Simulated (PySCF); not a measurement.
C4H5FO.
Structure used (PBE0-D3(BJ)/def2-SVP), in Å, numbered top down from 1:
```xyz
11
C4H5FO angstrom
F     -0.965   -1.263    1.259
C     -0.267   -0.906    0.112
C      1.059   -0.306    0.447
C      0.966    1.015    0.239
O     -0.193    1.435   -0.296
C     -0.948    0.263   -0.598
H     -0.224   -1.810   -0.516
H      1.900   -0.838    0.887
H      1.693    1.804    0.439
H     -0.941    0.126   -1.691
H     -1.982    0.394   -0.251
```

Level: PBE0/pcSseg-1 and wB97X-D/def2-SVPD in PySCF, non-relativistic, on one gas-phase PBE0-D3(BJ)/def2-SVP geometry that isn't relaxed in the solvent. The solvent is an IEF-PCM continuum (cavity from Bondi-type radii × 1.2). Specific hydrogen bonds and non-electrostatic terms are outside this model.

Gas phase at PBE0/pcSseg-1: HOMO -6.89 eV, LUMO 0.19 eV, dipole 1.71 D.

Problem. What does the continuum do to the energy, the frontier levels and the dipole at PBE0/pcSseg-1 in cyclohexane and benzene?

Solution. 
| solvent | ε | E(solvent) − E(gas) (kcal/mol) | polarisation term (kcal/mol) | distortion of the solute (kcal/mol) | HOMO (eV) | LUMO (eV) | dipole (D) |
| --- | --- | --- | --- | --- | --- | --- | --- |
| cyclohexane | 2.017 | -1.94 | -2.04 | 0.10 | -6.85 | 0.24 | 1.85 |
| benzene | 2.271 | -2.22 | -2.34 | 0.12 | -6.85 | 0.25 | 1.87 |

The first energy column is the sum of the next two and covers electrostatics alone. From cyclohexane to benzene the lowering changes by a factor 1.14, Onsager's factor (ε − 1)/(2ε + 1) by 1.14 and ε itself by 1.1.

Problem. Which radius a makes the point-dipole formula ΔE = −[(ε − 1)/(2ε + 1)]·μ²/a³ give the value in benzene, with the gas-phase dipole?

Solution. μ = 0.672 au and |ΔE| = 0.00353 Eh give a = 1.63 Å; the farthest nucleus lies 2.51 Å from the centroid of the nuclei, so such a sphere wouldn't even hold the nuclei. The formula assumes a rigid point dipole at the centre of a sphere.

Problem. Which ESP-fitted charges (PBE0/pcSseg-1) respond most in benzene (means over atoms taken as equivalent)?

Solution. 
```json
{"atoms": "C4", "environment": "vinylic carbon bearing oxygen", "gas (e)": "+0.133", "solvent (e)": "+0.113", "change": "-0.020"}
{"atoms": "C3", "environment": "alkene CH carbon", "gas (e)": "-0.494", "solvent (e)": "-0.478", "change": "+0.016"}
{"atoms": "H10", "environment": "methylene hydrogen", "gas (e)": "+0.117", "solvent (e)": "+0.131", "change": "+0.014"}
{"atoms": "H7", "environment": "methine hydrogen", "gas (e)": "-0.002", "solvent (e)": "+0.011", "change": "+0.013"}
{"atoms": "C6", "environment": "sp3 carbon bound to oxygen", "gas (e)": "-0.176", "solvent (e)": "-0.190", "change": "-0.014"}
{"atoms": "C2", "environment": "sp3 C–F carbon", "gas (e)": "+0.479", "solvent (e)": "+0.466", "change": "-0.013"}
```

Gas phase at wB97X-D/def2-SVPD: HOMO -8.82 eV, LUMO 1.84 eV, dipole 1.76 D.

Problem. What does the continuum do to the energy, the frontier levels and the dipole at wB97X-D/def2-SVPD in cyclohexane and benzene?

Solution. 
```
    solvent      ε  E(solvent) − E(gas) (kcal/mol)  polarisation term (kcal/mol)  distortion of the solute (kcal/mol)  HOMO (eV)  LUMO (eV)  dipole (D)
cyclohexane  2.017                           -1.94                         -2.08                                 0.14      -8.78       1.90        1.93
    benzene  2.271                           -2.22                         -2.39                                 0.17      -8.77       1.91        1.95
```

Problem. How does the static polarisability (wB97X-D/def2-SVPD, frozen core, with the continuum's full static response) change?

Solution. 
| medium | isotropic (au) | principal values (au) | ⟨r²⟩ of the electrons (bohr²) |
| --- | --- | --- | --- |
| gas | 49.6 | 40.9, 52.3, 55.7 | 466.9 |
| cyclohexane | 55.2 | 45.3, 58.0, 62.5 | 467.0 |
| benzene | 56.1 | 46.0, 58.8, 63.5 | 466.9 |

The isotropic value in benzene is 1.13 times the gas-phase one; no cavity-field correction is applied. ⟨r²⟩ is taken about the centre of nuclear charge.

Note: wB97X-D ran without an empirical dispersion term, which enters the total energy and its gradient alone.

Wall-clock times with 11 atoms in the input: PBE0/pcSseg-1 NMR shielding (3 runs), 4.6 to 10 s each; TDDFT wB97X-D/def2-SVPD (3 runs), 7.5 to 37 s each. They ran on one thread of AMD EPYC 9R45 or Arm Neoverse V1. This isn't a like-for-like benchmark. The hosts were shared, so the times are rough.
